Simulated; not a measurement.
Debugging a ranking of conformers of C4H7NO, SMILES C#CCNCO (Python API).

`conformers.py`:
```python
'''Rank force-field conformers of C4H7NO by single points.'''

import dft as az
from rdkit import Chem
from rdkit.Chem import AllChem


def main() -> None:
    rd = Chem.AddHs(Chem.MolFromSmiles('C#CCNCO'))
    ids = list(AllChem.EmbedMultipleConfs(rd, numConfs=20, randomSeed=841, pruneRmsThresh=0.4))
    field = [energy for _, energy in AllChem.MMFFOptimizeMoleculeConfs(rd)]
    distinct = {round(e, 2): i for i, e in zip(ids, field)}
    chosen = sorted(distinct.items())[:5]
    found = []
    for force_field, index in chosen:
        mol = az.Crystal.molecule()
        for atom, xyz in zip(rd.GetAtoms(), rd.GetConformer(index).GetPositions()):
            mol = mol.atom(atom.GetSymbol(), xyz.round(5).tolist())
        base = (
            mol.calculation()
            .basis(gaussian='def2-SVP')
            .functional('pbe0', dispersion='d3bj')
            .basis(500)
        )
        found.append(base.run().report['free_energy_ev'])
    print('conformer   MMFF (kcal/mol)   this level (kJ/mol)')
    for (force_field, index), e in zip(chosen, found):
        print(f'{index:9d} {force_field - chosen[0][0]:17.2f} {96.485332 * (e - min(found)):17.3f}')


if __name__ == '__main__':
    main()
```

```console
$ python conformers.py
Traceback (most recent call last):
  File "conformers.py", line 32, in <module>
    main()
    ~~~~^^
  File "conformers.py", line 25, in main
    found.append(base.run().report['free_energy_ev'])
                 ~~~~~~~~^^
  ...
dft.RefusalError: invalid value for `basis.gaussian`: such a run doesn't read basis.ecutwfc; remove what it names
$ echo $?
1
```
(Library frames cut from the traceback.)

Why does it end like this?

The fault: a plane-wave cutoff beside a Gaussian basis. Mended:

```diff
--- before
+++ after
@@ -22,3 +22,2 @@
             .functional('pbe0', dispersion='d3bj')
-            .basis(500)
         )
```

After the fix:

Output of `python conformers.py`:
```text
conformer   MMFF (kcal/mol)   this level (kJ/mol)
        0              0.00            12.567
        3              0.53             4.861
        1              0.93             6.995
        4              1.93             0.000
        5              3.89             7.996
```

The conformers keep their force-field geometries. It ran for 19 s on 1 thread of Arm Neoverse V1, on a shared host, peak memory 0.34 GiB.
